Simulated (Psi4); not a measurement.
# SiNH3 (SMILES [N][SiH3]) at UMP2.5/2ZaPa-NR (density fitting for correlation)

What is the energy difference between two shapes of SiNH3 at UMP2.5/2ZaPa-NR (density fitting for correlation)? Input form: a Python script.

The results are computed with Psi4 1.11.

3 further runs of the same task are left out: 1 that didn't finish, 2 set aside as unsound or not needed.

## Step 1: Starting point

SiNH3: 5 atoms, total charge 0, spin state triplet. SMILES: `[N][SiH3]`. The shape is that of a GFN2-xTB optimisation.

Bond lengths: N1–Si2 1.655 Å, Si2–H3 1.476 Å, Si2–H4 1.476 Å, Si2–H5 1.476 Å. Angles: N1–Si2–H3 111.3°, N1–Si2–H4 111.1°, N1–Si2–H5 111.1°, H3–Si2–H4 107.7°, H3–Si2–H5 107.7°, H4–Si2–H5 107.7°.

## Step 2: The energy at UMP2.5/2ZaPa-NR (density fitting for correlation)

The input, run.py:

```python
import psi4

psi4.set_memory(1600000000)
psi4.set_num_threads(1)
psi4.core.set_output_file('run.log', False)

molecule = psi4.geometry("""
0 3
N     -1.536630     0.334330     0.479510
Si     0.010240    -0.002340    -0.003820
H      0.064950    -0.313200    -1.445390
H      0.555100    -1.162980     0.727210
H      0.906340     1.144190     0.242490
""")

psi4.set_options({
    'basis': '2ZaPa-NR',
    'reference': 'uhf',
    'scf_type': 'pk',
    'freeze_core': True,
    'mp_type': 'df',
})

energy_value = psi4.energy("mp2.5")
print(f'total energy {energy_value:.8f} hartree = {energy_value * 27.211386:.5f} eV')
```

Run with:

```bash
$ python run.py
```

run.log:

```text
[...]
  Running in c1 symmetry.
[...]
  Nuclear repulsion =   51.355040844779239
[...]
  Multiplicity = 3
[...]
  Nalpha       = 13
  Nbeta        = 11
[...]
    Number of basis functions: 63
[...]
   @UHF iter   1:  -344.86778326851584   -7.59586e-01   6.42984e-03 ADIIS/DIIS
[...]
   @UHF iter  16:  -345.07283410955984   -9.09495e-12   3.07309e-09 DIIS
[...]
   @S^2 Observed:                2.014464456E+00
[...]
    Orbital Energies [Eh]
    ---------------------
    Alpha Occupied:
       1A    -68.777825     2A    -15.623357     3A     -6.137452
       4A     -4.243637     5A     -4.242192     6A     -4.242190
       7A     -1.186626     8A     -0.715971     9A     -0.589062
      10A     -0.589032    11A     -0.530959    12A     -0.476764
      13A     -0.476644
    Alpha Virtual:
      14A      0.043833    15A      0.052976    16A      0.057167
      17A      0.057186    18A      0.103135    19A      0.103142
      20A      0.143003    21A      0.173390    22A      0.195724
      23A      0.195868    24A      0.214471    25A      0.229692
[...]
  @UHF Final Energy:  -345.07283410955984
   => Energetics <=
    Nuclear Repulsion Energy =             51.3550408447792393
    One-Electron Energy =                -578.7233904433853695
    Two-Electron Energy =                 182.2955154890461813
    Total Energy =                       -345.0728341095598921
  UHF NO Occupations:
  HONO-2 :   11  A 1.9960321
  HONO-1 :   12  A 1.0000000
[...]
 Multipole Moments:
 ------------------------------------------------------------------------------------
     Multipole            Electronic (a.u.)      Nuclear  (a.u.)        Total (a.u.)
 ------------------------------------------------------------------------------------
 L = 1.  Multiply by 2.5417464519 to convert [e a0] to [Debye]
 Dipole X            :         -2.1807704            2.6745596            0.4937892
 Dipole Y            :          0.4738395           -0.5816206           -0.1077812
 Dipole Z            :          0.6766988           -0.8329727           -0.1562739
 Magnitude           :                                                    0.5290237
[...]
	DF-SCS-MP2 Total Energy (a.u.)     :  -345.27938238146754
	DF-SOS-MP2 Total Energy (a.u.)     :  -345.28232708308684
	DF-SCS(N)-MP2 Total Energy (a.u.)  :  -345.14237246195017
[...]
	DF-MP2 Total Energy (a.u.)         :  -345.27349297822894
[...]
	DF-MP3 Total Energy (a.u.)         :  -345.30612079151564
[...]
```

The script printed:

```text
total energy -345.28980688 hartree = -9395.81422 eV
```

Wall time 3.3 s (1 thread of Intel Xeon Platinum 8375C at 2.90GHz (Ice Lake), shared host); peak memory 0.24 GiB.

## Step 3: The distorted shape, same level

The input, h3nsi.xyz:

```xyz
5
H3NSi
N     -1.473203     0.401876     0.454017
Si    -0.100380     0.101658     0.073186
H      0.074172    -0.478897    -1.327137
H      0.617755    -1.091297     0.865337
H      1.068460     1.224416     0.389424
```

The input, calc.py:

```python
import psi4

psi4.set_memory('1600 MB')
psi4.set_num_threads(1)
psi4.set_output_file('output.dat', False)

with open('h3nsi.xyz') as f:
    atoms = ''.join(f.readlines()[2:])
molecule = psi4.geometry('0 3\n' + atoms + '')

psi4.set_options({
    'basis': '2ZaPa-NR',
    'reference': 'uhf',
    'scf_type': 'pk',
    'freeze_core': True,
    'mp_type': 'df',
})

energy_value, wavefunction = psi4.energy("mp2.5", return_wfn=True)
print(f'mp2.5 energy: {energy_value:.10f} Eh')
```

Run with:

```bash
$ python calc.py
```

output.dat:

```text
[...]
  Running in c1 symmetry.
[...]
  Nuclear repulsion =   54.513888950727903
[...]
  Multiplicity = 3
[...]
  Nalpha       = 13
  Nbeta        = 11
[...]
    Number of basis functions: 63
[...]
   @UHF iter   1:  -344.59524052861326   -3.58415e-01   1.05810e-02 ADIIS/DIIS
[...]
   @UHF iter  22:  -344.97995665169378   -1.71099e-11   7.65495e-09 DIIS
[...]
   @S^2 Observed:                2.030293110E+00
[...]
    Orbital Energies [Eh]
    ---------------------
    Alpha Occupied:
       1A    -68.778084     2A    -15.629543     3A     -6.144940
       4A     -4.254444     5A     -4.247799     6A     -4.247470
       7A     -1.255371     8A     -0.693274     9A     -0.629469
      10A     -0.623477    11A     -0.563543    12A     -0.469484
      13A     -0.445444
    Alpha Virtual:
      14A      0.042128    15A      0.054913    16A      0.057528
      17A      0.058991    18A      0.102395    19A      0.104170
      20A      0.141923    21A      0.169898    22A      0.188739
      23A      0.201430    24A      0.213157    25A      0.224170
[...]
  @UHF Final Energy:  -344.97995665169378
   => Energetics <=
    Nuclear Repulsion Energy =             54.5138889507279032
    One-Electron Energy =                -584.6518625194810284
    Two-Electron Energy =                 185.1580169170592853
    Total Energy =                       -344.9799566516937830
  UHF NO Occupations:
  HONO-2 :   11  A 1.9934809
  HONO-1 :   12  A 1.0000000
[...]
 Multipole Moments:
 ------------------------------------------------------------------------------------
     Multipole            Electronic (a.u.)      Nuclear  (a.u.)        Total (a.u.)
 ------------------------------------------------------------------------------------
 L = 1.  Multiply by 2.5417464519 to convert [e a0] to [Debye]
 Dipole X            :         -2.8300336            3.0153182            0.1852846
 Dipole Y            :          0.8792547           -0.8341558            0.0450989
 Dipole Z            :          0.4174204           -0.5917781           -0.1743577
 Magnitude           :                                                    0.2583890
[...]
	DF-SCS-MP2 Total Energy (a.u.)     :  -345.18918604580256
	DF-SOS-MP2 Total Energy (a.u.)     :  -345.19172847465984
	DF-SCS(N)-MP2 Total Energy (a.u.)  :  -345.05254456773230
[...]
	DF-MP2 Total Energy (a.u.)         :  -345.18410118808811
[...]
	DF-MP3 Total Energy (a.u.)         :  -345.21642472946814
[...]
```

The script printed:

```text
mp2.5 energy: -345.2002629588 Eh
```

It took 3.6 s on 1 thread of Intel Xeon Platinum 8375C at 2.90GHz (Ice Lake), shared host; peak memory 0.24 GiB.

## Step 4: Results

Level: UMP2.5/2ZaPa-NR (density fitting for correlation), 6 core orbitals frozen.

```
                                                                   quantity          value
                                                  first shape: total energy  -345.28981 Eh
    first shape: HOMO energy (Hartree–Fock orbitals) (highest over α and β)      -12.59 eV
     first shape: LUMO energy (Hartree–Fock orbitals) (lowest over α and β)        1.16 eV
                   first shape: correlation energy (6 core orbitals frozen)     -217.0 mEh
                             first shape: ⟨S²⟩ of the reference determinant          2.014
                                              distorted shape: total energy  -345.20026 Eh
distorted shape: HOMO energy (Hartree–Fock orbitals) (highest over α and β)      -12.07 eV
 distorted shape: LUMO energy (Hartree–Fock orbitals) (lowest over α and β)        0.17 eV
               distorted shape: correlation energy (6 core orbitals frozen)     -220.3 mEh
                         distorted shape: ⟨S²⟩ of the reference determinant          2.030
                                     energy change with the atoms displaced       2.437 eV
```

What this shows: With the atoms displaced the energy rises by 2.44 eV (56 kcal/mol). The first shape isn't relaxed at this level, so the change isn't measured from a minimum.
